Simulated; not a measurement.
The same path of BFH3N + H2 (8 atoms, charge 0, multiplicity 1) was run twice with different band settings. Lost on the way: H7–H8. Made: B1–H7, N2–H8.

The calculation used an electronic-structure code, RKS PBE0-D4/def2-SVP.

Relaxed end points:

```xyz
8
Properties=species:S:1:pos:R:3
B 0.083 -0.744 0.229
N -0.005 -0.249 1.529
H -0.862 -0.269 2.067
H 0.790 0.136 2.020
H 1.121 -0.718 -0.390
F -1.007 -1.255 -0.351
H -0.296 3.208 1.123
H -0.274 2.446 1.109
```

```xyz
8
Properties=species:S:1:pos:R:3
B -0.134 0.287 0.069
N 0.040 0.388 1.714
H -0.876 0.418 2.166
H 0.541 -0.427 2.073
H 1.024 0.229 -0.342
F -0.867 -0.883 -0.102
H -0.740 1.316 -0.221
H 0.558 1.228 1.977
```

Common settings: movable images 5; climbing image yes; spring 5.0 eV/Å²; optimiser quadratic models (default); start path through a guess of the saddle point; iteration limit 60; end points relaxed.

| run | force threshold |
| --- | --- |
| 1 | 0.05 eV/Å |
| 2 | 0.2 eV/Å |

What does each run give, and how far can it be trusted?

Run 1: converged after 20 iterations, highest image 1.659 eV above the first end. Neighbouring images differ by up to 1.4 eV, so the band resolves the path poorly. A vibrational analysis at the climbing image gives one clearly imaginary mode, 1359i cm⁻¹: a first-order saddle point.
Run 2: converged after 16 iterations, highest image 1.663 eV above the first end. The threshold of 0.2 eV/Å is loose, so the images may lie well off the minimum-energy path. Neighbouring images differ by up to 1.5 eV, so the band resolves the path poorly. The order of the stationary point at the top wasn't checked.
The orbitals stay closed-shell, which can raise the energy where a bond breaks towards radicals; this wasn't checked here.

Wall time of the runs: PBE0-D4/def2-SVP relaxation (2 runs, 8 atoms), 26 to 29 s each; PBE0-D4/def2-SVP vibrational analysis, 36 s; PBE0-D4/def2-SVP path search (2 runs, 8 atoms), 83 s to 1.7 min each. They ran on 2 threads of Arm Neoverse V1. Launch command: `dft run input.yaml --threads 2 --pin off --max-ram 3072MiB --backend cpu --events-out ev --progress --plain --runs-dir out`. This isn't a like-for-like benchmark. The hosts were shared with other jobs. The program was a development build.
